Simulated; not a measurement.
Species: ClF, charge 0, singlet. ClF (SMILES ClF).
wB97X-D3(BJ)/def2-SVP geometry:
```
F
Cl 1 1.6438
```

Hartree-Fock and CCSD correlation energies in hartree. Radicals and triplets start from unrestricted determinants; spin-orbit coupling is neglected. Correlated methods leave the cores frozen. No relativity.

```json
[
 {"basis": "cc-pV(T+d)Z", "X": "3", "E(HF)": "-558.90169", "E(corr, CCSD)": "-0.46451"},
 {"basis": "cc-pV(Q+d)Z", "X": "4", "E(HF)": "-558.91521", "E(corr, CCSD)": "-0.50469"},
 {"basis": "cc-pV(5+d)Z", "X": "5", "E(HF)": "-558.91846", "E(corr, CCSD)": "withheld"}
]
```

Task: Fit E(corr) = E∞ + A/X³ to X = 3 and 4, predict X = 5, and compare with the run.

Result: A = (-0.46451 - (-0.50469))/(1/27 - 1/64) = 1.8765; E∞ = -0.50469 - A/64 = -0.53401; at X = 5, E∞ + A/125 = -0.51900. The run gave -0.51904, 0.04 mEh below the prediction. The same form on X = 4 and 5 gives E∞ = -0.53410, 0.09 mEh below the first estimate.
